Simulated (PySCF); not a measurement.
C₃H₄F₂.
SMILES: `C/C(F)=C\F`

The closed-shell ground state was solved at several levels (PySCF, density fitting, gas phase, non-relativistic). Geometry: PBE0-D3(BJ)/def2-SVP; no solvent, vibrations or thermal averaging.

```tsv
level	basis functions	total energy (Eh)	HOMO (eV)	LUMO (eV)	gap (eV)	dipole (D)
LC-wPBE/def2-SVPD	138	-315.9772	-9.92	2.41	12.33	0.69
PBE0/pcSseg-0	53	-315.3172	-7.16	0.56	7.72	0.61
PBE0/aug-cc-pVDZ	151	-316.0851	-7.10	-0.01	7.09	0.70
LDA/def2-SVPD	138	-313.8212	-6.06	-0.85	5.21	0.74
mPW1PW91/pcSseg-2	236	-316.4319	-7.15	0.42	7.57	0.69
B97-2/pcSseg-2	236	-316.4055	-6.86	0.38	7.24	0.68
PBE/def2-SVPD	138	-315.8200	-5.88	-0.62	5.26	0.69
PBE0/IGLO-III	215	-316.1826	-7.10	0.44	7.54	0.70
```

Q: What might BP86/pcSseg-2 (236 basis functions) give for the same quantities?

A: Total energy -316.5097 Eh, HOMO -5.91 eV, LUMO -0.63 eV, gap 5.28 eV, dipole 0.68 D.

Q: Over all these levels, which gives the widest orbital gap and which the narrowest?

A: LC-wPBE/def2-SVPD (range-separated hybrid) has the widest, 12.33 eV, and LDA/def2-SVPD (LDA) the narrowest, 5.21 eV. The two share the basis. From the narrowest to the widest the HOMO moves by -3.86 eV and the LUMO by +3.26 eV.

Q: How much does the basis alone move the frontier levels among the 3 PBE0 rows?

A: The HOMO by 0.06 eV and the LUMO by 0.57 eV. By rising basis size (HOMO, LUMO in eV): pcSseg-0 -7.16, 0.56; aug-cc-pVDZ -7.10, -0.01; IGLO-III -7.10, 0.44.

Q: How far do the dipole and the HOMO energy spread over the levels?

A: The dipole runs from 0.61 to 0.74 D (mean 0.69 D) and the HOMO from -9.92 to -5.88 eV.

Time and hardware: 9 timed runs behind this (inputs of 9 atoms) took 3 to 39 s of wall time each (median 16 s), on one thread of various Arm Neoverse and Intel Xeon processors. Among them: PBE0/pcSseg-0 NMR shielding, 3 s; TDDFT PBE0/aug-cc-pVDZ, 13 s; TDDFT PBE/def2-SVPD, 14 s; TDDFT LC-wPBE/def2-SVPD, 17 s; mPW1PW91/pcSseg-2 NMR shielding, 19 s; BP86/pcSseg-2 NMR shielding, 39 s. This isn't a like-for-like benchmark. The hosts were shared with other jobs, which can slow a run.
